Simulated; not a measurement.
Nudged elastic band run: CH$_{4}$AlF

input.yaml

```yaml
crystal:
  periodic: [false, false, false]
  atoms:
    - { symbol: Al, position_ang: [0.59741, 0.03796, -0.002551] }
    - { symbol: C, position_ang: [1.082695, -0.030537, 1.887096] }
    - { symbol: H, position_ang: [0.224911, -0.21763, 2.542341] }
    - { symbol: H, position_ang: [1.822435, -0.822898, 2.062562] }
    - { symbol: H, position_ang: [1.549597, 0.911476, 2.204003] }
    - { symbol: H, position_ang: [1.627915, 0.221283, -1.194448] }
    - { symbol: F, position_ang: [-0.997662, -0.099655, -0.448004] }
basis:
  gaussian: { orbitals: "6-31G*" }
hamiltonian:
  xc: b3lyp
neb:
  order_check: false
  images: 7
  f_tol: 0.05
  max_iterations: 60
  final_atoms:
    - { symbol: Al, position_ang: [-1.37495477, 0.74497378, -1.24735034] }
    - { symbol: C, position_ang: [1.73058175, -0.06606423, 1.66580598] }
    - { symbol: H, position_ang: [0.75999588, -0.23054389, 1.19239617] }
    - { symbol: H, position_ang: [1.91097743, -0.84912515, 2.40663548] }
    - { symbol: H, position_ang: [1.7396606, 0.90872862, 2.16178473] }
    - { symbol: H, position_ang: [2.52153509, -0.09556691, 0.91069324] }
    - { symbol: F, position_ang: [-1.38049498, -0.41240322, -0.03896625] }
  initial_path:
    images:
      - { positions_ang: [[0.59741, 0.03796, -0.002551], [1.082695, -0.030537, 1.887096], [0.224911, -0.21763, 2.542341], [1.822435, -0.822898, 2.062562], [1.549597, 0.911476, 2.204003], [1.627915, 0.221283, -1.194448], [-0.997662, -0.099655, -0.448004]] }
      - { positions_ang: [[0.45008523, 0.03312131, -0.0035556], [1.16189422, -0.02591441, 1.82991408], [0.26752206, -0.24349099, 2.4108907], [1.90692064, -0.80026019, 2.05315279], [1.57068162, 0.93403516, 2.16425126], [1.66058137, 0.16768945, -0.85188139], [-1.11038413, -0.06518133, -0.55177283]] }
      - { positions_ang: [[0.30276045, 0.02828261, -0.0045602], [1.24109343, -0.02129182, 1.77273215], [0.31013312, -0.26935197, 2.27944039], [1.99140628, -0.77762238, 2.04374357], [1.59176623, 0.95659433, 2.12449953], [1.69324774, 0.11409591, -0.50931479], [-1.22310626, -0.03070767, -0.65554165]] }
      - { positions_ang: [[0.15543568, 0.02344392, -0.0055648], [1.32029265, -0.01666923, 1.71555023], [0.35274418, -0.29521296, 2.14799009], [2.07589192, -0.75498457, 2.03433436], [1.61285085, 0.97915349, 2.08474779], [1.72591411, 0.06050236, -0.16674818], [-1.3358284, 0.003766, -0.75931048]] }
      - { positions_ang: [[0.0081109, 0.01860522, -0.0065694], [1.39949187, -0.01204665, 1.6583683], [0.39535524, -0.32107395, 2.01653978], [2.16037757, -0.73234677, 2.02492514], [1.63393547, 1.00171266, 2.04499606], [1.75858048, 0.00690882, 0.17581842], [-1.44855053, 0.03823966, -0.8630793]] }
      - { positions_ang: [[-0.33765551, 0.20019736, -0.31676464], [1.48226434, -0.02555104, 1.66022772], [0.4865154, -0.29844143, 1.81050388], [2.09802753, -0.76154136, 2.12035273], [1.66036675, 0.97846665, 2.07419323], [1.94931913, -0.01871012, 0.35953713], [-1.43153664, -0.07442106, -0.65705104]] }
      - { positions_ang: [[-0.68342193, 0.3817895, -0.62695987], [1.56503681, -0.03905544, 1.66208714], [0.57767556, -0.27580892, 1.60446798], [2.0356775, -0.79073596, 2.21578031], [1.68679803, 0.95522064, 2.10339039], [2.14005778, -0.04432905, 0.54325583], [-1.41452275, -0.18708178, -0.45102278]] }
      - { positions_ang: [[-1.02918835, 0.56338164, -0.93715511], [1.64780928, -0.05255984, 1.66394656], [0.66883572, -0.2531764, 1.39843207], [1.97332746, -0.81993055, 2.31120789], [1.71322932, 0.93197463, 2.13258756], [2.33079644, -0.06994798, 0.72697453], [-1.39750887, -0.2997425, -0.24499451]] }
      - { positions_ang: [[-1.37495477, 0.74497378, -1.24735034], [1.73058175, -0.06606423, 1.66580598], [0.75999588, -0.23054389, 1.19239617], [1.91097743, -0.84912515, 2.40663548], [1.7396606, 0.90872862, 2.16178473], [2.52153509, -0.09556691, 0.91069324], [-1.38049498, -0.41240322, -0.03896625]] }
```

Launched with:

```bash
$ dft run input.yaml --threads 1 --pin off --max-ram 2048MiB --backend cpu --events-out ev --progress --plain --runs-dir out
```

Output, in part (warnings, iteration lines, the closing report on the highest movable image, with atoms numbered from 0):

```
NEB end point (image 0): max|allowed force component| = 2.106e-2 eV/Å (the criterion of neb.relax_end_points is 1.000e-2)
NEB end point (image 8): max|allowed force component| = 2.008e-2 eV/Å (the criterion of neb.relax_end_points is 1.000e-2)
NEB iter   1: max|band force component| = 1.768e2 eV/Å  barrier→ = 40.9598 eV  barrier← = 40.7797 eV  Δτ_max = 0.2000 Å  (206 SCF iters)
NEB iter   2: max|band force component| = 6.121e1 eV/Å  barrier→ = 13.3793 eV  barrier← = 13.1992 eV  Δτ_max = 0.1977 Å  (190 SCF iters)
NEB iter   3: max|band force component| = 3.513e1 eV/Å  barrier→ = 6.6984 eV  barrier← = 6.5183 eV  Δτ_max = 0.2000 Å  (182 SCF iters)
NEB iter   4: max|band force component| = 1.762e1 eV/Å  barrier→ = 3.8852 eV  barrier← = 3.7051 eV  Δτ_max = 0.1980 Å  (186 SCF iters)
NEB iter   5: max|band force component| = 8.063e0 eV/Å  barrier→ = 3.6494 eV  barrier← = 3.4693 eV  Δτ_max = 0.2000 Å  (182 SCF iters)
NEB iter   6: max|band force component| = 3.352e0 eV/Å  barrier→ = 3.3986 eV  barrier← = 3.2185 eV  Δτ_max = 0.2000 Å  (185 SCF iters)
NEB iter   7: max|band force component| = 2.965e0 eV/Å  barrier→ = 3.0108 eV  barrier← = 2.8308 eV  Δτ_max = 0.1011 Å  (178 SCF iters)
NEB iter   8: max|band force component| = 1.305e0 eV/Å  barrier→ = 3.0499 eV  barrier← = 2.8698 eV  Δτ_max = 0.2000 Å  (170 SCF iters)
NEB iter   9: max|band force component| = 6.620e-1 eV/Å  barrier→ = 3.5033 eV  barrier← = 3.3232 eV  Δτ_max = 0.2000 Å  (179 SCF iters)
NEB iter  10: max|band force component| = 7.099e-1 eV/Å  barrier→ = 3.8197 eV  barrier← = 3.6397 eV  Δτ_max = 0.1004 Å  (179 SCF iters)
NEB iter  11: max|band force component| = 5.990e-1 eV/Å  barrier→ = 3.7237 eV  barrier← = 3.5436 eV  Δτ_max = 0.1019 Å  (173 SCF iters)
NEB iter  12: max|band force component| = 6.083e-1 eV/Å  barrier→ = 3.4811 eV  barrier← = 3.3010 eV  Δτ_max = 0.2000 Å  (169 SCF iters)
NEB iter  13: max|band force component| = 1.666e0 eV/Å  barrier→ = 3.0583 eV  barrier← = 2.8782 eV  Δτ_max = 0.0997 Å  (173 SCF iters)
NEB iter  14: max|band force component| = 7.089e-1 eV/Å  barrier→ = 2.6035 eV  barrier← = 2.4234 eV  Δτ_max = 0.2000 Å  (163 SCF iters)
NEB iter  15: max|band force component| = 1.160e0 eV/Å  barrier→ = 2.3869 eV  barrier← = 2.2068 eV  Δτ_max = 0.1001 Å  (170 SCF iters)
NEB iter  16: max|band force component| = 9.187e-1 eV/Å  barrier→ = 2.1203 eV  barrier← = 1.9402 eV  Δτ_max = 0.1003 Å  (158 SCF iters)
NEB iter  17: max|band force component| = 2.883e0 eV/Å  barrier→ = 1.8744 eV  barrier← = 1.6943 eV  CI = image 3  Δτ_max = 0.1912 Å  (165 SCF iters)
NEB iter  18: max|band force component| = 4.214e0 eV/Å  barrier→ = 2.7090 eV  barrier← = 2.5289 eV  CI = image 3  Δτ_max = 0.2000 Å  (165 SCF iters)
NEB iter  19: max|band force component| = 3.748e0 eV/Å  barrier→ = 3.8518 eV  barrier← = 3.6717 eV  CI = image 3  Δτ_max = 0.2000 Å  (178 SCF iters)
NEB iter  20: max|band force component| = 1.971e0 eV/Å  barrier→ = 4.3029 eV  barrier← = 4.1228 eV  CI = image 3  Δτ_max = 0.1981 Å  (173 SCF iters)
NEB iter  21: max|band force component| = 2.048e0 eV/Å  barrier→ = 4.0655 eV  barrier← = 3.8854 eV  CI = image 3  Δτ_max = 0.2000 Å  (167 SCF iters)
NEB iter  22: max|band force component| = 1.694e0 eV/Å  barrier→ = 3.8361 eV  barrier← = 3.6560 eV  CI = image 3  Δτ_max = 0.2000 Å  (167 SCF iters)
NEB iter  23: max|band force component| = 7.099e-1 eV/Å  barrier→ = 3.6854 eV  barrier← = 3.5053 eV  CI = image 3  Δτ_max = 0.2000 Å  (172 SCF iters)
NEB iter  24: max|band force component| = 2.909e-1 eV/Å  barrier→ = 3.6569 eV  barrier← = 3.4768 eV  CI = image 3  Δτ_max = 0.1280 Å  (164 SCF iters)
NEB iter  25: max|band force component| = 2.013e-1 eV/Å  barrier→ = 3.6505 eV  barrier← = 3.4704 eV  CI = image 3  Δτ_max = 0.0833 Å  (159 SCF iters)
NEB iter  26: max|band force component| = 2.219e-1 eV/Å  barrier→ = 3.6465 eV  barrier← = 3.4664 eV  CI = image 3  Δτ_max = 0.0416 Å  (157 SCF iters)
NEB iter  27: max|band force component| = 1.585e-1 eV/Å  barrier→ = 3.6458 eV  barrier← = 3.4657 eV  CI = image 3  Δτ_max = 0.0310 Å  (158 SCF iters)
NEB iter  28: max|band force component| = 1.166e-1 eV/Å  barrier→ = 3.6455 eV  barrier← = 3.4654 eV  CI = image 3  Δτ_max = 0.0168 Å  (154 SCF iters)
NEB iter  29: max|band force component| = 3.303e-2 eV/Å  barrier→ = 3.6454 eV  barrier← = 3.4653 eV  CI = image 3  Δτ_max = 0.0000 Å  (314 SCF iters)
Total energy: -10414.54402662 eV, -382.7274337466 hartree
Atom 0 at     0.382535    -0.006794    -0.424766 Å, force    -0.005745    -0.007293    -0.000679 eV/Å
Atom 1 at     1.196267    -0.048254     1.619677 Å, force     0.019767     0.031767     0.000704 eV/Å
Atom 2 at     0.452502    -0.672903     2.136618 Å, force    -0.000712    -0.005345    -0.001189 eV/Å
Atom 3 at     2.195688    -0.311199     1.979792 Å, force    -0.014292    -0.008084    -0.001113 eV/Å
Atom 4 at     1.027265     1.022198     1.831419 Å, force    -0.002114    -0.018898    -0.006485 eV/Å
Atom 5 at     1.815476    -0.490922     0.000616 Å, force    -0.007393     0.008161     0.006394 eV/Å
Atom 6 at    -1.162431     0.507874    -0.092356 Å, force     0.010489    -0.000308     0.002368 eV/Å
Dipole moment:     0.208019    -0.050274     0.083570 e Å
```

The run converged. Beside the main top the profile has a ripple of under 15 meV (maxima at images 3, 7), which may be a very shallow well or noise. Neighbouring images differ by up to 3.3 eV, so the band resolves the path poorly. A vibrational analysis at the climbing image gives one clearly imaginary mode, 1440i cm⁻¹: a first-order saddle point. The orbitals stay closed-shell, which can raise the energy where a bond breaks towards radicals; this wasn't checked here.

Final band (atoms are numbered from 1 in the order of the input):

| image | path coordinate (Å) | energy (kJ/mol) | Al1–C2 (Å) | Al1–H6 (Å) | C2–H6 (Å) |
| --- | --- | --- | --- | --- | --- |
| 0 | 0.00 | 0.0 | 1.95 | 1.59 | 3.14 |
| 1 | 0.86 | -0.1 | 1.95 | 1.59 | 3.15 |
| 2 | 1.73 | 79.7 | 1.91 | 1.55 | 2.56 |
| 3 | 2.59 | 351.7 | 2.20 | 1.57 | 1.79 |
| 4 | 3.71 | 33.2 | 3.11 | 2.44 | 1.10 |
| 5 | 4.82 | 20.4 | 3.81 | 3.44 | 1.09 |
| 6 | 5.94 | 19.8 | 4.36 | 4.63 | 1.09 |
| 7 | 7.06 | 21.0 | 4.20 | 4.32 | 1.09 |
| 8 | 8.17 | 17.4 | 4.33 | 4.53 | 1.09 |

Time of the run: 4.7 min on 1 thread of Arm Neoverse V2, with other jobs on the host, peak memory 0.11 GiB.
